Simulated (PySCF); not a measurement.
# NEVPT2(7,7)/SBKJC (core potential) run of [NH3]+ (SMILES [NH3+])

Aim: the vertical doublet–quartet gap of [NH3]+ at NEVPT2(7,7)/SBKJC (core potential), from 2 runs. The job is set up through a Python script.

The calculation is run with PySCF 2.14.0.

12 further runs of the same task are left out: 1 that didn't finish, 11 set aside as unsound or not needed.

### 1 The molecule

[NH3]+ has 4 atoms, charge +1, and is taken as a doublet. As SMILES, `[NH3+]`. The shape is that of a GFN2-xTB optimisation.

Bond lengths: N1–H2 1.028 Å, N1–H3 1.028 Å, N1–H4 1.028 Å. Angles: H2–N1–H3 120.0°, H2–N1–H4 120.0°, H3–N1–H4 120.0°.

### 2 The energy at NEVPT2(7,7)/SBKJC (core potential)

The input, job.py:

```python
import numpy
from pyscf import gto, scf, mp, mcscf, mrpt

mol = gto.M(
    atom='''
N    0.000140  -0.000820  -0.000330
H    0.510700  -0.238750   0.859300
H   -0.995460  -0.239520  -0.089810
H    0.484620   0.479080  -0.769160
''',
    spin=1,
    max_memory=1860,
    basis='sbkjc',
    charge=1,
    verbose=3,
    ecp={'N': 'sbkjc'},
)

mf = mol.ROHF()
mf.conv_tol = 1e-10
mf.kernel()
if not mf.converged:
    mf = mf.newton().run(mf.mo_coeff, mf.mo_occ)

pt = mp.MP2(scf.addons.convert_to_uhf(mf)).run()
noons, natorbs = mcscf.addons.make_natural_orbitals(pt)
print('natural occupations', numpy.round(noons[:40], 4))
cas = mcscf.CASSCF(mf, 7, 7)
cas.fix_spin_(ss=0.75)
cas.natorb = True
cas.kernel(natorbs)
e_pt2 = mrpt.NEVPT(cas).kernel()
etot = cas.e_tot + e_pt2
print('Final energy', etot)
```

On the command line:

```sh
OMP_NUM_THREADS=1 python job.py
```

What it wrote:

```text
converged SCF energy = -11.0852740715828
E(UMP2) = -11.1611639584615  E_corr = -0.0758898868787021
E(SCS-UMP2) = -11.1651289068837  E_corr = -0.0798548353008669
natural occupations [1.9909e+00 1.9820e+00 1.9820e+00 9.9540e-01 1.4100e-02 1.4100e-02
 1.0000e-02 5.1000e-03 2.3000e-03 2.3000e-03 1.1000e-03 3.0000e-04
 3.0000e-04 1.0000e-04]
CASSCF energy = -11.1538018624214
CASCI E = -11.1538018624214  E(CI) = -19.7692729983353  S^2 = 0.7500000
Sr    (-1)',   E = -0.01696190584804
Si    (+1)',   E = -0.00000000000000
Sijrs (0)  ,   E = 0.00000000000000
Sijr  (+1) ,   E = -0.00000000000000
Srsi  (-1) ,   E = -0.00000000000000
Srs   (-2) ,   E = -0.00530972934194
Sij   (+2) ,   E = 0.00000000000000
Sir   (0)' ,   E = -0.00000000000000
Nevpt2 Energy = -0.022271635189978
Final energy -11.17607349761141
```

Wall time 1 s (1 thread of Arm Neoverse V2, shared host); peak memory 0.12 GiB.

### 3 The quartet, same level

The input, input.xyz:

```xyz
4
H3N
N      0.000140    -0.000820    -0.000330
H      0.510700    -0.238750     0.859300
H     -0.995460    -0.239520    -0.089810
H      0.484620     0.479080    -0.769160
```

The input, calc.py:

```python
import numpy
from pyscf import gto, scf, mp, mcscf, mrpt

system = gto.Mole()
system.atom = 'input.xyz'
system.ecp = {'N': 'sbkjc'}
system.basis = 'sbkjc'
system.verbose = 3
system.max_memory = 1860
system.charge = 1
system.spin = 3
system.build()

mf = system.ROHF()
mf.conv_tol = 1e-10
mf.kernel()
if not mf.converged:
    mf = mf.newton().run(mf.mo_coeff, mf.mo_occ)

pt = mp.MP2(scf.addons.convert_to_uhf(mf)).run()
noons, natorbs = mcscf.addons.make_natural_orbitals(pt)
print('natural occupations', numpy.round(noons[:40], 4))
cas = mcscf.CASSCF(mf, 7, 7)
cas.fix_spin_(ss=3.75)
cas.natorb = True
cas.kernel(natorbs)
e_pt2 = mrpt.NEVPT(cas).kernel()
e_tot = cas.e_tot + e_pt2
print(f'total energy: {e_tot:.8f} hartree')
```

On the command line:

```sh
OMP_NUM_THREADS=1 python calc.py
```

What it wrote:

```text
converged SCF energy = -10.530314701379
E(UMP2) = -10.5909473733617  E_corr = -0.0606326719827457
E(SCS-UMP2) = -10.5929592764094  E_corr = -0.0626445750303942
natural occupations [1.9888e+00 1.9813e+00 1.0026e+00 9.9750e-01 9.9190e-01 1.3000e-02
 1.2500e-02 3.4000e-03 3.2000e-03 2.1000e-03 2.1000e-03 9.0000e-04
 4.0000e-04 3.0000e-04]
CASSCF energy = -10.5894263060641
CASCI E = -10.5894263060641  E(CI) = -19.2048974419780  S^2 = 3.7500000
Sr    (-1)',   E = -0.02206169659925
Si    (+1)',   E = -0.00000000000000
Sijrs (0)  ,   E = 0.00000000000000
Sijr  (+1) ,   E = -0.00000000000000
Srsi  (-1) ,   E = -0.00000000000000
Srs   (-2) ,   E = -0.00611224669852
Sij   (+2) ,   E = 0.00000000000000
Sir   (0)' ,   E = -0.00000000000000
Nevpt2 Energy = -0.028173943297773
total energy: -10.61760025 hartree
```

Run time: 1.1 s. Hardware: 1 thread of Arm Neoverse V2, shared host; peak memory 0.12 GiB.

### 4 What came out

Level: NEVPT2(7,7)/SBKJC (core potential).

```
                                        quantity         value
                           doublet: total energy  -11.17607 Eh
                           quartet: total energy  -10.61760 Eh
vertical energy of the quartet above the doublet     15.197 eV
```

At this shape the quartet lies 15.20 eV (1466 kJ/mol) above the doublet. Mulliken charges (quartet) of the mean-field density run from +0.09 on H2 to +0.46 on N1; they depend strongly on the basis.
